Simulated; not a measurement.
Job for the program: R-PBE/def2-TZVPPD on CH2O2 (SMILES O=CO) with ghost functions, monomers drawn apart or pushed together. Files ending in .json are basis or fitting sets from the Basis Set Exchange.

Input:
```yaml
crystal:
  periodic: [false, false, false]
  atoms:
    - {symbol: O, position_ang: [0.80158856, 0.93962706, 3.81515543]}
    - {symbol: C, position_ang: [-0.00881060, 0.30549892, 4.45244945]}
    - {symbol: O, position_ang: [-0.66454499, -0.76220584, 4.02694806]}
    - {symbol: H, position_ang: [-0.29282501, 0.55899009, 5.48158370]}
    - {symbol: H, position_ang: [-0.37617898, -0.95349429, 3.09072919]}
basis:
  gaussian:
    orbitals: def2-TZVPPD.json
    ghost_atoms:
      - {symbol: C, position_ang: [-0.18959984, -0.35027155, 0.18298513]}
      - {symbol: O, position_ang: [0.48929812, -0.80551941, 1.35222821]}
      - {symbol: H, position_ang: [-0.90401098, 0.44544238, 0.41406080]}
      - {symbol: H, position_ang: [-0.72878482, -1.20179257, -0.22782492]}
      - {symbol: H, position_ang: [0.51964067, 0.01102285, -0.56553982]}
      - {symbol: H, position_ang: [0.93739835, -0.05470029, 1.77985290]}
hamiltonian:
  xc: {name: PBE}
scf: {lower_state_search: off}
```

The log:

```
WARN dft: RAYON_NUM_THREADS=2 ignored (pool sized by the plan → 2); use --threads N
Functional definition: PBE
these checks for a lower state are left out or cut short: stability, starts, cluster_reference, orbital_swaps, neighbouring_geometries, increment
integrals: 0.21 GiB planned
1206 factors; their error is unknown
mean field: 1.64 GiB planned
mean field evaluation 1: about -5154.3833 eV, gradient 6.1e1 eV
mean field evaluation 2: about -5128.1085 eV, gradient 1.3e2 eV
mean field evaluation 4: about -5160.3574 eV, gradient 1.2e1 eV
mean field evaluation 8: about -5160.6016 eV, gradient 1.5e-1 eV
mean field evaluation 16: about -5160.5892 eV, gradient 5.8e-5 eV
mean field -5160.58917740 eV, -189.6481542964 hartree, gradient 2.9e-6 eV, S^2 0.000000; 0 other end points of the search recorded, 0 dependent functions left out
reference -5160.58922778 eV, -189.6481561480 hartree; 12, 12 occupied and 284, 284 virtual orbitals, 1206 factors
Total energy: -5160.58922778 eV, -189.6481561480 hartree
Checks for a lower state left out: stability, starts, cluster_reference, orbital_swaps, neighbouring_geometries, increment
```

The calculation finished and met its thresholds.

Cost: roughly 4 core-seconds.
